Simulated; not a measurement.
# 1,3-hydrogen shift

Start structure (C₂H₄OS, singlet), relaxed at PBE0-D4/def2-TZVP:

```xyz
8
angstrom
H -1.1242 -0.1239 -1.3858
C -0.3883 -0.4033 -0.6333
C -0.0943 0.7935 0.2263
S 1.0963 0.5666 1.5444
O -0.6007 1.8680 0.0819
H -0.7757 -1.2212 -0.0221
H 0.5252 -0.7515 -1.1201
H 1.3618 -0.7281 1.3086
```

The step: C₂H₄OS ([CH3][C]([O])[SH]) → C₂H₄OS (C=C(O)S); bonds formed: H1–O5; bonds broken: H1–C2. Program: an electronic-structure code. Basis: def2-TZVPP and def2-QZVPP. Cores are frozen in the correlated methods. Extrapolation: Hartree–Fock as exp(−7.88 √X), correlation as X^−2.97. Energies below are by CCSD(T) at an estimated basis limit (MP2 extrapolated from triple and quadruple zeta, plus CCSD(T) − MP2 in triple zeta).

(1) What are the electronic barrier and the energy of the step, from the start structure to the end structure? (To be estimated.)

T1 diagnostic: at most 0.019.

Answers

(1) The calculation gives: Barrier 293.5 kJ/mol; step energy 79.9 kJ/mol (uphill); reverse barrier, their difference, 213.5 kJ/mol. Barrier and step energy count from the start structure, the reverse barrier from the end structure.

The saddle point: One imaginary mode of 2062i cm⁻¹.
```csv
pair,start (Å),saddle (Å),end (Å)
H1–O5,2.53,1.26,0.96
H1–C2,1.09,1.50,2.43
```

Zero-point energy (harmonic, PBE0-D4): ZPE is 147.4 kJ/mol at the start and 133.3 kJ/mol at the saddle, so the barrier goes from 293.5 to 279.4 kJ/mol.

First-order rate constant out of the start structure at 498 K by transition-state theory, with harmonic vibrational free energies alone and no tunnelling: ΔA‡ = 284.1 kJ/mol, so k = (kB T/h) exp(−ΔA‡/kB T) ≈ 10^-17 s⁻¹ (an order of magnitude at best: rotation, the number of equivalent paths and anharmonicity are left out).

Labels in which every atom is bracketed show which atoms are joined, not bond orders.

For scale, one of the runs: CCSD(T)/def2-TZVPP, 191 basis functions, launched by `dft run in.yaml --threads 2 --pin off --events-out ev --progress --plain --max-ram 4352MiB`. The run took 110 s on 2 CPU threads of an Arm Neoverse N1 (shared host), with 2.1 GiB of host memory at its peak.
